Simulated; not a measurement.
Breaking the C1–Cl2 bond in CCl (multiplicity 2 held). Energies count from the point at 1.656 Å.


Restricted levels (R-, RO-) in cc, def2 and unpolarised 6-31G sets keep to the state of the molecule at rest. Unrestricted levels (U-) break spin symmetry where that is lower. Curves can end on different states.

Correlated levels freeze the cores.

Run with Gaussian orbitals.

Energies in eV.

```json
[
 {"R (Å)": "1.325", "U-HF/cc-pV(T+d)Z": "2.78", "U-PBE/cc-pV(T+d)Z": "2.72", "RO-B3LYP/cc-pV(T+d)Z": "2.65", "RO-wB97X-V/cc-pV(T+d)Z": "2.62", "U-MP2/cc-pV(T+d)Z": "2.60"},
 {"R (Å)": "1.491", "U-HF/cc-pV(T+d)Z": "0.50", "U-PBE/cc-pV(T+d)Z": "0.49", "RO-B3LYP/cc-pV(T+d)Z": "0.46", "RO-wB97X-V/cc-pV(T+d)Z": "0.43", "U-MP2/cc-pV(T+d)Z": "0.41"},
 {"R (Å)": "1.656", "U-HF/cc-pV(T+d)Z": "0.00", "U-PBE/cc-pV(T+d)Z": "0.00", "RO-B3LYP/cc-pV(T+d)Z": "0.00", "RO-wB97X-V/cc-pV(T+d)Z": "0.00", "U-MP2/cc-pV(T+d)Z": "0.00"},
 {"R (Å)": "1.822", "U-HF/cc-pV(T+d)Z": "0.25", "U-PBE/cc-pV(T+d)Z": "0.23", "RO-B3LYP/cc-pV(T+d)Z": "0.24", "RO-wB97X-V/cc-pV(T+d)Z": "0.31", "U-MP2/cc-pV(T+d)Z": "0.31"},
 {"R (Å)": "1.988", "U-HF/cc-pV(T+d)Z": "0.79", "U-PBE/cc-pV(T+d)Z": "0.75", "RO-B3LYP/cc-pV(T+d)Z": "0.76", "RO-wB97X-V/cc-pV(T+d)Z": "0.90", "U-MP2/cc-pV(T+d)Z": "0.91"},
 {"R (Å)": "2.236", "U-HF/cc-pV(T+d)Z": "1.63", "U-PBE/cc-pV(T+d)Z": "1.67", "RO-B3LYP/cc-pV(T+d)Z": "1.68", "RO-wB97X-V/cc-pV(T+d)Z": "1.94", "U-MP2/cc-pV(T+d)Z": "2.33"},
 {"R (Å)": "2.484", "U-HF/cc-pV(T+d)Z": "2.00", "U-PBE/cc-pV(T+d)Z": "2.52", "RO-B3LYP/cc-pV(T+d)Z": "2.56", "RO-wB97X-V/cc-pV(T+d)Z": "2.94", "U-MP2/cc-pV(T+d)Z": "3.31"},
 {"R (Å)": "2.899", "U-HF/cc-pV(T+d)Z": "2.19", "U-PBE/cc-pV(T+d)Z": "3.55", "RO-B3LYP/cc-pV(T+d)Z": "3.75", "RO-wB97X-V/cc-pV(T+d)Z": "4.32", "U-MP2/cc-pV(T+d)Z": "3.85"},
 {"R (Å)": "3.313", "U-HF/cc-pV(T+d)Z": "2.24", "U-PBE/cc-pV(T+d)Z": "4.12", "RO-B3LYP/cc-pV(T+d)Z": "4.56", "RO-wB97X-V/cc-pV(T+d)Z": "5.31", "U-MP2/cc-pV(T+d)Z": "4.00"},
 {"R (Å)": "3.810", "U-HF/cc-pV(T+d)Z": "2.26", "U-PBE/cc-pV(T+d)Z": "4.44", "RO-B3LYP/cc-pV(T+d)Z": "5.16", "RO-wB97X-V/cc-pV(T+d)Z": "6.13", "U-MP2/cc-pV(T+d)Z": "4.06"},
 {"R (Å)": "4.472", "U-HF/cc-pV(T+d)Z": "2.26", "U-PBE/cc-pV(T+d)Z": "4.57", "RO-B3LYP/cc-pV(T+d)Z": "5.58", "RO-wB97X-V/cc-pV(T+d)Z": "6.83", "U-MP2/cc-pV(T+d)Z": "4.08"},
 {"R (Å)": "5.300", "U-HF/cc-pV(T+d)Z": "2.27", "U-PBE/cc-pV(T+d)Z": "4.63", "RO-B3LYP/cc-pV(T+d)Z": "5.81", "RO-wB97X-V/cc-pV(T+d)Z": "7.31", "U-MP2/cc-pV(T+d)Z": "4.09"},
 {"R (Å)": "6.625", "U-HF/cc-pV(T+d)Z": "2.27", "U-PBE/cc-pV(T+d)Z": "4.64", "RO-B3LYP/cc-pV(T+d)Z": "5.96", "RO-wB97X-V/cc-pV(T+d)Z": "7.71", "U-MP2/cc-pV(T+d)Z": "4.09"}
]
```

Doubts at one or more of the structures used: a spin-contaminated determinant (U-HF/cc-pV(T+d)Z, U-PBE/cc-pV(T+d)Z, U-MP2/cc-pV(T+d)Z); a restricted determinant that unrestricted orbitals would lower (RO-B3LYP/cc-pV(T+d)Z, RO-wB97X-V/cc-pV(T+d)Z).
